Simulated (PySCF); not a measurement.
# BCl2 (SMILES Cl[B]Cl): FCI/STO-6G

Aim: the vertical doublet–quartet gap of BCl2 at FCI/STO-6G, from 2 runs. Input form: a Python script.

The calculation is run with PySCF 2.14.0.

14 further runs of the same task are left out: 2 that didn't finish, 12 set aside as unsound or not needed.

**1. The structure to begin with**

The species is BCl2 (3 atoms), meant as a doublet with charge 0. As SMILES, `Cl[B]Cl`. Geometry: relaxed at PBE0-D4/def2-TZVP.

Bond lengths: Cl1–B2 1.720 Å, B2–Cl3 1.720 Å. Angles: Cl1–B2–Cl3 125.4°.

**2. The energy at FCI/STO-6G**

job.py reads:

```python
from pyscf import gto, mcscf

mol = gto.M(
    atom='''
Cl   0.371500  -1.525600   0.030000
B   -0.463900  -0.050300  -0.256900
Cl   0.081500   1.511100   0.213700
''',
    spin=1,
    max_memory=1860,
    charge=0,
    basis='sto-6g',
    verbose=3,
)

calc0 = mol.ROHF()
calc0.conv_tol = 1e-10
calc0.kernel()
if not calc0.converged:
    calc0 = calc0.newton().run(calc0.mo_coeff, calc0.mo_occ)

cas = mcscf.CASCI(calc0, calc0.mo_coeff.shape[-1] - 11, (mol.nelec[0] - 11, mol.nelec[1] - 11))  # full CI above the frozen core
cas.fix_spin_(ss=0.75)
cas.kernel()
etot = cas.e_tot
print('E = %.10f Eh' % etot)
```

On the command line:

```console
$ OMP_NUM_THREADS=1 python job.py
```

What it wrote:

```text
converged SCF energy = -940.59396721523
CASCI E = -940.648670458145  E(CI) = -53.2115814696780  S^2 = 0.7500000
E = -940.6486704581 Eh
```

Run time: 2.1 s. Hardware: 1 thread of AMD EPYC 7R43 (Zen 3), shared host; peak memory 0.14 GiB.

**3. The quartet**

run.py reads:

```python
from pyscf import gto, scf, mcscf

mol = gto.M(
    atom='''
Cl     0.371500    -1.525600     0.030000
B     -0.463900    -0.050300    -0.256900
Cl     0.081500     1.511100     0.213700
''',
    basis='sto-6g',
    spin=3,
    max_memory=1860,
    verbose=4,
)

mf = scf.ROHF(mol)
mf.conv_tol = 1e-10
mf.kernel()
if not mf.converged:
    mf = mf.newton().run(mf.mo_coeff, mf.mo_occ)

cas = mcscf.CASCI(mf, mf.mo_coeff.shape[-1] - 11, (mol.nelec[0] - 11, mol.nelec[1] - 11))  # full CI above the frozen core
cas.fix_spin_(ss=3.75)
cas.kernel()
etot = cas.e_tot
print(f'total energy: {etot:.8f} hartree')
```

On the command line:

```console
$ OMP_NUM_THREADS=1 python run.py
```

What it wrote:

```text
PySCF version 2.14.0

[INPUT] num. atoms = 3
[INPUT] num. electrons = 39
[INPUT] charge = 0
[INPUT] spin (= nelec alpha-beta = 2S) = 3
[INPUT] symmetry False subgroup None
[INPUT] Mole.unit = angstrom
[INPUT] Symbol           X                Y                Z      unit          X                Y                Z       unit  Magmom
[INPUT]  1 Cl     0.371500000000  -1.525600000000   0.030000000000 AA    0.702033255276  -2.882966175636   0.056691783737 Bohr   0.0
[INPUT]  2 B     -0.463900000000  -0.050300000000  -0.256900000000 AA   -0.876643949186  -0.095053224066  -0.485470641401 Bohr   0.0
[INPUT]  3 Cl     0.081500000000   1.511100000000   0.213700000000 AA    0.154012679152   2.855565146830   0.403834472820 Bohr   0.0

nuclear repulsion = 102.359078510122
number of shells = 13
number of NR pGTOs = 138
number of NR cGTOs = 23
basis = sto-6g
ecp = {}

[... 41 lines left out ...]
converged SCF energy = -940.341075287913
[... 1 line left out ...]
******** <class 'pyscf.mcscf.casci.CASCI'> ********
CAS (10e+7e, 12o), ncore = 11, nvir = 0
natorb = False
canonicalization = True
sorting_mo_energy = False
******** <class 'pyscf.fci.addons.SpinPenaltyFCISolver'> ********
max. cycles = 200
conv_tol = 1e-08
davidson only = True
linear dependence = 1e-12
level shift = 0.001
max iter space = 12
nroots = 1
pspace_size = 400
spin = None
Density matrix diagonal elements [1.99706465 1.99744898 1.98359768 1.98111023 1.99762977 1.99668108
 1.96700323 1.02696183 0.99438282 1.00452897 0.03045407 0.02313669]
CASCI converged
CASCI E = -940.388879853730  E(CI) = -52.9509695321838  S^2 = 3.7500000
total energy: -940.38887985 hartree
```

It took 2.4 s on 1 thread of AMD EPYC 7R43 (Zen 3), shared host; peak memory 0.12 GiB.

**4. Outcome**

At FCI/STO-6G, 11 core orbitals frozen:

```
                                             quantity          value
                                doublet: total energy  -940.64867 Eh
        doublet: dipole moment (Hartree–Fock density)         1.13 D
doublet: correlation energy (11 core orbitals frozen)      -54.7 mEh
                                quartet: total energy  -940.38888 Eh
        quartet: dipole moment (Hartree–Fock density)         0.66 D
quartet: correlation energy (11 core orbitals frozen)      -47.8 mEh
     vertical energy of the quartet above the doublet       7.069 eV
```

In words: At this shape the quartet lies 7.07 eV (163 kcal/mol) above the doublet. In a minimal basis such a difference can be off by several eV, whatever the method.
